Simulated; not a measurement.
in.yaml

```yaml
crystal:
  periodic: [false, false, false]
  atoms:
    - {symbol: Si, position_ang: [0.000000, 0.000000, 0.000000]}
    - {symbol: Si, position_ang: [0.000000, 0.000000, 6.323000]}
basis:
  gaussian: {orbitals: cc-pVDZ}
correlation: {method: sc_nevpt2, electrons: outside_noble_gas, active_space: {window: {electrons: 2, orbitals: 2}}}
```

```sh
$ dft run in.yaml --threads 1 --pin off --events-out ev --progress --plain --max-ram 2393MiB
```

**Question.** Roughly how long does this take on 1 thread of Arm Neoverse V1, shared host, and how much host memory?

**Answer.** 8.5 s wall and 0.19 GiB.

```
370 factors; integrals over basis functions are off by at most 1.7e-4 eV
mean field evaluation 1: about -15712.3222 eV, gradient 1.9e0 eV
mean field evaluation 2: about -15712.3220 eV, gradient 1.9e0 eV
mean field evaluation 4: about -15712.3512 eV, gradient 1.3e-1 eV
mean field evaluation 8: about -15712.3514 eV, gradient 3.9e-3 eV
mean field evaluation 16: about -15712.3514 eV, gradient 9.4e-7 eV
mean field evaluation 32: about -15712.3514 eV, gradient 1.4e-6 eV
mean field evaluation 64: about -15716.5709 eV, gradient 1.3e-6 eV
mean field evaluation 96: about -15716.6050 eV, gradient 6.5e-2 eV
mean field evaluation 128: about -15716.5569 eV, gradient 1.6e-1 eV
mean field evaluation 160: about -15716.5709 eV, gradient 4.6e-4 eV
mean field evaluation 192: about -15716.6023 eV, gradient 3.0e-2 eV
mean field evaluation 224: about -15716.6053 eV, gradient 4.8e-3 eV
mean field evaluation 256: about -15716.5800 eV, gradient 2.1e-3 eV
mean field evaluation 288: about -15711.9704 eV, gradient 2.3e-2 eV
mean field evaluation 320: about -15712.3515 eV, gradient 6.3e-3 eV
mean field -15716.60529576 eV, -577.5745915214 hartree, gradient 1.3e-6 eV, S^2 0.000000; 23 other end points of the search recorded, 0 dependent functions left out; unrestricted orbitals would lower it
reference -15716.57089574 eV, -577.5733273440 hartree; 14, 14 occupied and 22, 22 virtual orbitals, 370 factors
state -15717.13983888 eV, -577.5942356186 hartree
state -15717.13983888 eV, -577.5942356186 hartree; corrected -15720.10887106 eV, -577.7033455390 hartree
state -15717.05566528 eV, -577.5911422960 hartree
state -15717.05566528 eV, -577.5911422960 hartree; corrected -15719.66047620 eV, -577.6868673317 hartree
state -15717.13983888 eV, -577.5942356186 hartree; corrected -15720.10887106 eV, -577.7033455390 hartree
state -15717.05327496 eV, -577.5910544534 hartree
state -15717.05327496 eV, -577.5910544534 hartree; corrected -15719.65976015 eV, -577.6868410174 hartree
state -15717.13983888 eV, -577.5942356186 hartree; corrected -15720.10887106 eV, -577.7033455390 hartree
state -15715.97077881 eV, -577.5512734536 hartree
state -15715.97077881 eV, -577.5512734536 hartree; corrected -15721.42209354 eV, -577.7516055749 hartree
state -15715.97077881 eV, -577.5512734536 hartree; corrected -15721.42209354 eV, -577.7516055749 hartree
the orbitals are reached from a further start. From the first start the search ends at -15717.13983888 eV, -577.5942356186 hartree
WARN: the results are in doubt because another end's mean lies 1.169 eV lower, and its corrected mean 1.313 eV higher
Total energy: -15721.42209354 eV, -577.7516055749 hartree
In doubt: another end's mean lies 1.169 eV lower, and its corrected mean 1.313 eV higher
```

Natural occupations: 1.0000 1.0000.
